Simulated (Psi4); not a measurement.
# C2H5B (BH2(vinyl)): r2SCAN/cc-pCVTZ (density fitting, sweep point 4)

What is the vertical electron affinity of C2H5B (BH2(vinyl)) at r2SCAN/cc-pCVTZ (density fitting, sweep point 4)? Input form: a Python script.

The results are computed with Psi4 1.11.

## Step 1: The system as given

The species is C2H5B (8 atoms), meant as a singlet with charge 0. SMILES: `[H]B([H])C=C`. Geometry: relaxed at GFN2-xTB.

Bond lengths: B1–C4 1.543 Å, C4–C5 1.335 Å, B1–H2 1.169 Å, B1–H3 1.169 Å, C4–H6 1.086 Å, C5–H7 1.079 Å, C5–H8 1.081 Å. Angles: B1–C4–C5 123.6°, B1–C4–H6 119.7°, C5–C4–H6 116.7°, H2–B1–C4 120.3°, H3–B1–C4 119.7°, C4–C5–H7 121.2°, C4–C5–H8 123.0°, H2–B1–H3 119.9°, H7–C5–H8 115.7°.

## Step 2: The energy at r2SCAN/cc-pCVTZ (density fitting, sweep point 4)

File calc.py:

```python
import psi4

psi4.set_memory(1600000000)
psi4.set_num_threads(1)
psi4.core.set_output_file('psi4.out', False)

geom = psi4.geometry("""
0 1
B      0.680050     1.043480    -0.404910
H      1.352050     1.364190    -1.305900
H      0.485750     1.790660     0.473180
C      0.051370    -0.365260    -0.363800
C     -0.714000    -0.804010     0.637680
H      0.229140    -1.057580    -1.181160
H     -0.937570    -0.177460     1.486850
H     -1.146770    -1.794020     0.658070
symmetry c1
""")

psi4.set_options(dict(puream=True, scf_type='df', dft_radial_points=99, dft_spherical_points=590))

e_tot = psi4.energy('r2scan/cc-pCVTZ', molecule=geom)
print(f'total energy {e_tot:.8f} hartree = {e_tot * 27.211386:.5f} eV')
```

On the command line:

```bash
$ python calc.py
```

psi4.out, shortened:

```text
[...]
  Running in c1 symmetry.
[...]
  Nuclear repulsion =   58.129024850213071
[...]
  Multiplicity = 1
[...]
  Nalpha       = 11
  Nbeta        = 11
[...]
    Number of basis functions: 199
[...]
   @DF-RKS iter   1:  -103.66120614176182   -4.09085e-01   3.87022e-03 ADIIS/DIIS
[...]
   @DF-RKS iter   8:  -103.98444821111948   -2.72419e-07   9.83953e-07 DIIS
[...]
    Orbital Energies [Eh]
    ---------------------
    Doubly Occupied:
       1A    -10.059248     2A    -10.027696     3A     -6.617818
       4A     -0.741906     5A     -0.562745     6A     -0.471141
       7A     -0.426206     8A     -0.374365     9A     -0.303072
      10A     -0.295817    11A     -0.279333
[...]
  @DF-RKS Final Energy:  -103.98444821111948
   => Energetics <=
    Nuclear Repulsion Energy =             58.1290248502130709
    One-Electron Energy =                -252.9641304872008618
    Two-Electron Energy =                 107.5371290265949256
    DFT Exchange-Correlation Energy =     -16.6864716007266018
    Empirical Dispersion Energy =           0.0000000000000000
    VV10 Nonlocal Energy =                  0.0000000000000000
    Total Energy =                       -103.9844482111194850
[...]
 Multipole Moments:
 ------------------------------------------------------------------------------------
     Multipole            Electronic (a.u.)      Nuclear  (a.u.)        Total (a.u.)
 ------------------------------------------------------------------------------------
 L = 1.  Multiply by 2.5417464519 to convert [e a0] to [Debye]
 Dipole X            :          0.3508470           -0.6198884           -0.2690414
 Dipole Y            :          0.2411740           -0.6519094           -0.4107354
 Dipole Z            :         -0.4466156            0.6058702            0.1592546
 Magnitude           :                                                    0.5161868
[...]
```

Standard output:

```text
total energy -103.98444821 hartree = -2829.56096 eV
```

Wall time 61 s (1 thread of Intel Xeon Platinum 8488C (Sapphire Rapids), shared host); peak memory 1.2 GiB.

## Step 3: The doublet anion, same level

File run.py:

```python
import psi4

psi4.set_memory(1600000000)
psi4.set_num_threads(1)
psi4.set_output_file('run.log', False)

geom = psi4.geometry("""
-1 2
B      0.680050     1.043480    -0.404910
H      1.352050     1.364190    -1.305900
H      0.485750     1.790660     0.473180
C      0.051370    -0.365260    -0.363800
C     -0.714000    -0.804010     0.637680
H      0.229140    -1.057580    -1.181160
H     -0.937570    -0.177460     1.486850
H     -1.146770    -1.794020     0.658070
symmetry c1
""")

psi4.set_options({
    'basis': 'cc-pCVTZ',
    'reference': 'uks',
    'puream': True,
    'scf_type': 'df',
    'dft_radial_points': 99,
    'dft_spherical_points': 590,
    'maxiter': 150,
})

E = psi4.energy("r2scan", molecule=geom)
print('E =', round(E, 9))
```

On the command line:

```bash
$ python run.py
```

run.log, shortened:

```text
[...]
  Running in c1 symmetry.
[...]
  Nuclear repulsion =   58.129024850213071
[...]
  Multiplicity = 2
[...]
  Nalpha       = 12
  Nbeta        = 11
[...]
    Number of basis functions: 199
[...]
   @DF-UKS iter   1:  -103.40545516002010   -1.53334e-01   5.01921e-03 ADIIS/DIIS
[...]
   @DF-UKS iter  11:  -103.99350842754298   -8.15877e-08   3.61777e-07 DIIS
[...]
   @S^2 Observed:                7.722048631E-01
[...]
    Orbital Energies [Eh]
    ---------------------
    Alpha Occupied:
       1A     -9.810106     2A     -9.796170     3A     -6.343058
       4A     -0.510485     5A     -0.336480     6A     -0.243696
       7A     -0.199112     8A     -0.147911     9A     -0.067535
      10A     -0.063798    11A     -0.058636    12A      0.089739
    Alpha Virtual:
      13A      0.221241    14A      0.235398    15A      0.260182
      16A      0.289537    17A      0.310801    18A      0.348552
      19A      0.357363    20A      0.368758    21A      0.383930
      22A      0.403649    23A      0.454412    24A      0.499064
      25A      0.510583    26A      0.545141    27A      0.546760
[...]
  @DF-UKS Final Energy:  -103.99350842754298
   => Energetics <=
    Nuclear Repulsion Energy =             58.1290248502130709
    One-Electron Energy =                -258.1639972961583567
    Two-Electron Energy =                 112.9723251281977809
    DFT Exchange-Correlation Energy =     -16.9308611097954618
    Empirical Dispersion Energy =           0.0000000000000000
    VV10 Nonlocal Energy =                  0.0000000000000000
    Total Energy =                       -103.9935084275429773
[...]
 Multipole Moments:
 ------------------------------------------------------------------------------------
     Multipole            Electronic (a.u.)      Nuclear  (a.u.)        Total (a.u.)
 ------------------------------------------------------------------------------------
 L = 1.  Multiply by 2.5417464519 to convert [e a0] to [Debye]
 Dipole X            :         -0.0256820           -0.6198884           -0.6455704
 Dipole Y            :         -0.4817466           -0.6519094           -1.1336560
 Dipole Z            :         -0.3255748            0.6058702            0.2802954
 Magnitude           :                                                    1.3343547
[...]
```

The script printed:

```text
E = -103.993508428
```

It took 2 min on 1 thread of Intel Xeon Platinum 8488C (Sapphire Rapids), shared host; peak memory 1.3 GiB.

## Step 4: What came out

Level: r2SCAN/cc-pCVTZ (density fitting, sweep point 4).

| quantity | value |
| --- | --- |
| singlet C2H5B: total energy | -103.98445 Eh |
| singlet C2H5B: dipole moment | 1.31 D |
| singlet C2H5B: HOMO energy | -7.60 eV |
| singlet C2H5B: LUMO energy | -2.81 eV |
| singlet C2H5B: HOMO–LUMO gap | 4.80 eV |
| doublet anion: total energy | -103.99351 Eh |
| doublet anion: HOMO energy (highest over α and β) | 2.44 eV |
| doublet anion: LUMO energy (lowest over α and β) | 4.35 eV |
| doublet anion: ⟨S²⟩ | 0.772 |
| vertical electron affinity (to the doublet anion) | 0.247 eV |

What this shows: At fixed nuclei the extra electron is bound by 0.25 eV (23.8 kJ/mol). The basis has no diffuse functions, so the error can be as large as this value. The HOMO (doublet anion) lies at positive energy, 2.44 eV, as semi-local functionals often give for anions; only total energies tell whether the electron is bound.
